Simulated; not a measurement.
Molecular dynamics of C$_{3}$H$_{5}$, charge +1

Input file:

```yaml
crystal:
  periodic: [false, false, false]
  atoms:
    - { symbol: C, position_ang: [-0.438788, 0.941371, -0.650635] }
    - { symbol: C, position_ang: [0.302808, 0.285105, 0.351011] }
    - { symbol: C, position_ang: [0.248599, -1.120114, 0.430809] }
    - { symbol: H, position_ang: [-1.064039, 0.371537, -1.375443] }
    - { symbol: H, position_ang: [-0.420799, 2.051364, -0.74697] }
    - { symbol: H, position_ang: [0.917982, 0.86357, 1.062655] }
    - { symbol: H, position_ang: [-0.367665, -1.71716, -0.27965] }
    - { symbol: H, position_ang: [0.821912, -1.675664, 1.208222] }
total_charge: 1
magnetization:
  spin_polarized: true
basis:
  gaussian: { orbitals: STO-3G }
hamiltonian:
  xc: r2scan
  dispersion: d4
md:
  timestep: 0.25
  n_steps: 250
  ensemble: nvt_langevin
  temperature: 1500.0
  initial_velocities: maxwell_boltzmann
  seed: 614492
  friction: 0.005
```

Run as:

```bash
$ dft run input.yaml --threads 1 --pin off --max-ram 2048MiB --backend cpu --events-out ev --progress --plain --runs-dir out
```

It starts from a relaxed structure.

Output, in part (one step line in 3, the closing report, with atoms numbered from 0):

```
md step     0: t =     0.00 fs  T =  1312.5 K  F+E_penalty+E_count = -3143.04825339 eV  E_kin = 1.357230 eV  (34 SCF iters)
md step     3: t =     0.75 fs  T =  1344.2 K  F+E_penalty+E_count = -3142.97469480 eV  E_kin = 1.390028 eV  (40 SCF iters)
md step     6: t =     1.50 fs  T =  1233.1 K  F+E_penalty+E_count = -3142.78556818 eV  E_kin = 1.275169 eV  (30 SCF iters)
md step     9: t =     2.25 fs  T =  1065.2 K  F+E_penalty+E_count = -3142.58742418 eV  E_kin = 1.101522 eV  (28 SCF iters)
md step    12: t =     3.00 fs  T =  1025.6 K  F+E_penalty+E_count = -3142.46745726 eV  E_kin = 1.060549 eV  (30 SCF iters)
md step    15: t =     3.75 fs  T =   933.2 K  F+E_penalty+E_count = -3142.41330719 eV  E_kin = 0.965041 eV  (42 SCF iters)
md step    18: t =     4.50 fs  T =   854.3 K  F+E_penalty+E_count = -3142.35221875 eV  E_kin = 0.883367 eV  (42 SCF iters)
md step    21: t =     5.25 fs  T =   776.4 K  F+E_penalty+E_count = -3142.23663353 eV  E_kin = 0.802894 eV  (41 SCF iters)
md step    24: t =     6.00 fs  T =   624.3 K  F+E_penalty+E_count = -3142.08816472 eV  E_kin = 0.645580 eV  (40 SCF iters)
md step    27: t =     6.75 fs  T =   502.0 K  F+E_penalty+E_count = -3141.96149777 eV  E_kin = 0.519159 eV  (96 SCF iters)
md step    30: t =     7.50 fs  T =   440.6 K  F+E_penalty+E_count = -3141.90517424 eV  E_kin = 0.455588 eV  (91 SCF iters)
md step    33: t =     8.25 fs  T =   502.3 K  F+E_penalty+E_count = -3141.97199048 eV  E_kin = 0.519437 eV  (90 SCF iters)
md step    36: t =     9.00 fs  T =   599.7 K  F+E_penalty+E_count = -3142.12520103 eV  E_kin = 0.620155 eV  (45 SCF iters)
md step    39: t =     9.75 fs  T =   836.4 K  F+E_penalty+E_count = -3142.28133514 eV  E_kin = 0.864859 eV  (58 SCF iters)
md step    42: t =    10.50 fs  T =   944.9 K  F+E_penalty+E_count = -3142.35538671 eV  E_kin = 0.977081 eV  (89 SCF iters)
md step    45: t =    11.25 fs  T =   928.3 K  F+E_penalty+E_count = -3142.32207016 eV  E_kin = 0.959952 eV  (92 SCF iters)
md step    48: t =    12.00 fs  T =   840.6 K  F+E_penalty+E_count = -3142.25688402 eV  E_kin = 0.869291 eV  (89 SCF iters)
md step    51: t =    12.75 fs  T =   923.0 K  F+E_penalty+E_count = -3142.26519538 eV  E_kin = 0.954467 eV  (37 SCF iters)
md step    54: t =    13.50 fs  T =  1083.6 K  F+E_penalty+E_count = -3142.37214240 eV  E_kin = 1.120543 eV  (38 SCF iters)
md step    57: t =    14.25 fs  T =  1164.1 K  F+E_penalty+E_count = -3142.47941284 eV  E_kin = 1.203804 eV  (32 SCF iters)
md step    60: t =    15.00 fs  T =  1228.6 K  F+E_penalty+E_count = -3142.50312189 eV  E_kin = 1.270472 eV  (33 SCF iters)
md step    63: t =    15.75 fs  T =  1156.9 K  F+E_penalty+E_count = -3142.42655924 eV  E_kin = 1.196289 eV  (42 SCF iters)
md step    66: t =    16.50 fs  T =  1002.6 K  F+E_penalty+E_count = -3142.30540728 eV  E_kin = 1.036756 eV  (26 SCF iters)
md step    69: t =    17.25 fs  T =   951.6 K  F+E_penalty+E_count = -3142.21922966 eV  E_kin = 0.983988 eV  (26 SCF iters)
md step    72: t =    18.00 fs  T =   978.7 K  F+E_penalty+E_count = -3142.22598077 eV  E_kin = 1.012094 eV  (26 SCF iters)
md step    75: t =    18.75 fs  T =  1066.5 K  F+E_penalty+E_count = -3142.32790202 eV  E_kin = 1.102861 eV  (26 SCF iters)
md step    78: t =    19.50 fs  T =  1188.1 K  F+E_penalty+E_count = -3142.44304048 eV  E_kin = 1.228585 eV  (31 SCF iters)
md step    81: t =    20.25 fs  T =  1159.3 K  F+E_penalty+E_count = -3142.46526388 eV  E_kin = 1.198800 eV  (30 SCF iters)
md step    84: t =    21.00 fs  T =  1109.0 K  F+E_penalty+E_count = -3142.34812659 eV  E_kin = 1.146792 eV  (30 SCF iters)
md step    87: t =    21.75 fs  T =   889.9 K  F+E_penalty+E_count = -3142.16171531 eV  E_kin = 0.920211 eV  (25 SCF iters)
md step    90: t =    22.50 fs  T =   827.4 K  F+E_penalty+E_count = -3142.02130547 eV  E_kin = 0.855637 eV  (26 SCF iters)
md step    93: t =    23.25 fs  T =   837.5 K  F+E_penalty+E_count = -3142.00941651 eV  E_kin = 0.866071 eV  (25 SCF iters)
md step    96: t =    24.00 fs  T =   912.8 K  F+E_penalty+E_count = -3142.06529587 eV  E_kin = 0.943909 eV  (25 SCF iters)
md step    99: t =    24.75 fs  T =   937.0 K  F+E_penalty+E_count = -3142.07550334 eV  E_kin = 0.968921 eV  (26 SCF iters)
md step   102: t =    25.50 fs  T =   921.6 K  F+E_penalty+E_count = -3142.01592664 eV  E_kin = 0.953048 eV  (26 SCF iters)
md step   105: t =    26.25 fs  T =   812.5 K  F+E_penalty+E_count = -3141.93531379 eV  E_kin = 0.840180 eV  (26 SCF iters)
md step   108: t =    27.00 fs  T =   758.8 K  F+E_penalty+E_count = -3141.90203432 eV  E_kin = 0.784640 eV  (25 SCF iters)
md step   111: t =    27.75 fs  T =   813.7 K  F+E_penalty+E_count = -3141.98926815 eV  E_kin = 0.841451 eV  (26 SCF iters)
md step   114: t =    28.50 fs  T =   990.4 K  F+E_penalty+E_count = -3142.18825498 eV  E_kin = 1.024106 eV  (26 SCF iters)
md step   117: t =    29.25 fs  T =  1232.2 K  F+E_penalty+E_count = -3142.41265208 eV  E_kin = 1.274165 eV  (25 SCF iters)
md step   120: t =    30.00 fs  T =  1397.5 K  F+E_penalty+E_count = -3142.55918730 eV  E_kin = 1.445115 eV  (30 SCF iters)
md step   123: t =    30.75 fs  T =  1431.5 K  F+E_penalty+E_count = -3142.55394007 eV  E_kin = 1.480249 eV  (31 SCF iters)
md step   126: t =    31.50 fs  T =  1247.9 K  F+E_penalty+E_count = -3142.46420559 eV  E_kin = 1.290476 eV  (43 SCF iters)
md step   129: t =    32.25 fs  T =  1201.9 K  F+E_penalty+E_count = -3142.43669802 eV  E_kin = 1.242840 eV  (37 SCF iters)
md step   132: t =    33.00 fs  T =  1229.4 K  F+E_penalty+E_count = -3142.49705961 eV  E_kin = 1.271337 eV  (46 SCF iters)
md step   135: t =    33.75 fs  T =  1282.9 K  F+E_penalty+E_count = -3142.55286540 eV  E_kin = 1.326633 eV  (44 SCF iters)
md step   138: t =    34.50 fs  T =  1152.1 K  F+E_penalty+E_count = -3142.50727598 eV  E_kin = 1.191405 eV  (96 SCF iters)
md step   141: t =    35.25 fs  T =  1063.6 K  F+E_penalty+E_count = -3142.35803810 eV  E_kin = 1.099844 eV  (89 SCF iters)
md step   144: t =    36.00 fs  T =   884.0 K  F+E_penalty+E_count = -3142.16601204 eV  E_kin = 0.914080 eV  (39 SCF iters)
md step   147: t =    36.75 fs  T =   803.1 K  F+E_penalty+E_count = -3142.03236407 eV  E_kin = 0.830478 eV  (42 SCF iters)
md step   150: t =    37.50 fs  T =   792.3 K  F+E_penalty+E_count = -3142.02570374 eV  E_kin = 0.819308 eV  (35 SCF iters)
md step   153: t =    38.25 fs  T =   817.4 K  F+E_penalty+E_count = -3142.08776605 eV  E_kin = 0.845235 eV  (32 SCF iters)
md step   156: t =    39.00 fs  T =   891.2 K  F+E_penalty+E_count = -3142.12852919 eV  E_kin = 0.921559 eV  (32 SCF iters)
md step   159: t =    39.75 fs  T =   869.4 K  F+E_penalty+E_count = -3142.08438547 eV  E_kin = 0.899059 eV  (31 SCF iters)
md step   162: t =    40.50 fs  T =   759.8 K  F+E_penalty+E_count = -3141.95954186 eV  E_kin = 0.785718 eV  (29 SCF iters)
md step   165: t =    41.25 fs  T =   588.5 K  F+E_penalty+E_count = -3141.85764286 eV  E_kin = 0.608568 eV  (31 SCF iters)
md step   168: t =    42.00 fs  T =   582.9 K  F+E_penalty+E_count = -3141.86432632 eV  E_kin = 0.602778 eV  (31 SCF iters)
md step   171: t =    42.75 fs  T =   724.0 K  F+E_penalty+E_count = -3142.00324441 eV  E_kin = 0.748716 eV  (32 SCF iters)
md step   174: t =    43.50 fs  T =   876.4 K  F+E_penalty+E_count = -3142.15561520 eV  E_kin = 0.906278 eV  (40 SCF iters)
md step   177: t =    44.25 fs  T =   918.3 K  F+E_penalty+E_count = -3142.21778388 eV  E_kin = 0.949609 eV  (43 SCF iters)
md step   180: t =    45.00 fs  T =   879.9 K  F+E_penalty+E_count = -3142.18310416 eV  E_kin = 0.909915 eV  (71 SCF iters)
md step   183: t =    45.75 fs  T =   837.2 K  F+E_penalty+E_count = -3142.12493599 eV  E_kin = 0.865740 eV  (88 SCF iters)
md step   186: t =    46.50 fs  T =   768.0 K  F+E_penalty+E_count = -3142.13117868 eV  E_kin = 0.794199 eV  (94 SCF iters)
md step   189: t =    47.25 fs  T =   932.0 K  F+E_penalty+E_count = -3142.25306683 eV  E_kin = 0.963719 eV  (41 SCF iters)
md step   192: t =    48.00 fs  T =  1166.0 K  F+E_penalty+E_count = -3142.44296543 eV  E_kin = 1.205707 eV  (45 SCF iters)
md step   195: t =    48.75 fs  T =  1301.8 K  F+E_penalty+E_count = -3142.61210830 eV  E_kin = 1.346163 eV  (47 SCF iters)
md step   198: t =    49.50 fs  T =  1384.1 K  F+E_penalty+E_count = -3142.66481252 eV  E_kin = 1.431290 eV  (47 SCF iters)
md step   201: t =    50.25 fs  T =  1320.9 K  F+E_penalty+E_count = -3142.56941301 eV  E_kin = 1.365956 eV  (45 SCF iters)
md step   204: t =    51.00 fs  T =  1142.4 K  F+E_penalty+E_count = -3142.40354051 eV  E_kin = 1.181356 eV  (46 SCF iters)
md step   207: t =    51.75 fs  T =  1114.8 K  F+E_penalty+E_count = -3142.31288985 eV  E_kin = 1.152829 eV  (40 SCF iters)
md step   210: t =    52.50 fs  T =  1157.6 K  F+E_penalty+E_count = -3142.31857690 eV  E_kin = 1.197097 eV  (35 SCF iters)
md step   213: t =    53.25 fs  T =  1161.1 K  F+E_penalty+E_count = -3142.34086889 eV  E_kin = 1.200663 eV  (124 SCF iters)
md step   216: t =    54.00 fs  T =  1128.2 K  F+E_penalty+E_count = -3142.26709483 eV  E_kin = 1.166651 eV  (59 SCF iters)
md step   219: t =    54.75 fs  T =   966.5 K  F+E_penalty+E_count = -3142.08131391 eV  E_kin = 0.999457 eV  (89 SCF iters)
md step   222: t =    55.50 fs  T =   842.6 K  F+E_penalty+E_count = -3141.86028511 eV  E_kin = 0.871342 eV  (83 SCF iters)
md step   225: t =    56.25 fs  T =   731.4 K  F+E_penalty+E_count = -3141.69791386 eV  E_kin = 0.756359 eV  (85 SCF iters)
md step   228: t =    57.00 fs  T =   717.6 K  F+E_penalty+E_count = -3141.65154590 eV  E_kin = 0.742047 eV  (95 SCF iters)
md step   231: t =    57.75 fs  T =   800.4 K  F+E_penalty+E_count = -3141.71633955 eV  E_kin = 0.827689 eV  (95 SCF iters)
md step   234: t =    58.50 fs  T =   872.2 K  F+E_penalty+E_count = -3141.84591911 eV  E_kin = 0.901887 eV  (94 SCF iters)
md step   237: t =    59.25 fs  T =  1023.8 K  F+E_penalty+E_count = -3141.96140870 eV  E_kin = 1.058665 eV  (43 SCF iters)
md step   240: t =    60.00 fs  T =  1082.8 K  F+E_penalty+E_count = -3141.99390631 eV  E_kin = 1.119736 eV  (47 SCF iters)
md step   243: t =    60.75 fs  T =  1078.1 K  F+E_penalty+E_count = -3141.98198903 eV  E_kin = 1.114792 eV  (47 SCF iters)
md step   246: t =    61.50 fs  T =  1181.7 K  F+E_penalty+E_count = -3142.04181842 eV  E_kin = 1.222006 eV  (45 SCF iters)
md step   249: t =    62.25 fs  T =  1343.5 K  F+E_penalty+E_count = -3142.22060015 eV  E_kin = 1.389328 eV  (36 SCF iters)
md step   250: t =    62.50 fs  T =  1428.9 K  F+E_penalty+E_count = -3142.28832635 eV  E_kin = 1.477626 eV  (37 SCF iters)
Total energy: -3142.28833210 eV, -115.4769662853 hartree
Atom 0 at    -0.404676     1.077979    -1.038543 Å, force     2.281229     2.879378     0.537710 eV/Å
Atom 1 at     0.374824     0.694655     0.051179 Å, force    -1.564000    -1.242192    -0.346878 eV/Å
Atom 2 at     0.282471    -0.505316     0.782088 Å, force     2.456942     1.715904     0.441458 eV/Å
Atom 3 at    -1.354191     0.880399    -1.435825 Å, force    -2.747303    -2.008257    -0.691384 eV/Å
Atom 4 at     0.012604     1.970553    -1.562651 Å, force     0.122060    -0.080112    -0.151164 eV/Å
Atom 5 at     1.195176     1.341453     0.279947 Å, force     1.481380     0.634516     0.111444 eV/Å
Atom 6 at    -0.515222    -1.221698     0.867062 Å, force    -1.272036    -1.147920    -0.316738 eV/Å
Atom 7 at     1.257572    -0.637221     1.328829 Å, force    -0.758273    -0.751317     0.415551 eV/Å
Dipole moment:    -0.045963    -0.074383    -0.035155 e Å
```

The run went to its last step. The mean temperature of the second half is 34 % below the set value. A run of 0.062 ps of so small a system gives no equilibrium averages. Limits of this set-up: minimal basis, the dipole of an ion depends on the origin.

The same pairs are bonded in the first frame and the last. Pairs count as bonded within 1.25 times the sum of covalent radii (0.12 Å more for H–H).

Last frame:

```xyz
8
Properties=species:S:1:pos:R:3
C -0.405 1.078 -1.038
C 0.375 0.695 0.051
C 0.282 -0.505 0.782
H -1.354 0.880 -1.436
H 0.013 1.971 -1.563
H 1.195 1.341 0.280
H -0.515 -1.222 0.867
H 1.258 -0.637 1.329
```

The run took 13 min on 1 thread of Arm Neoverse V1, on a shared host, peak memory 0.13 GiB.
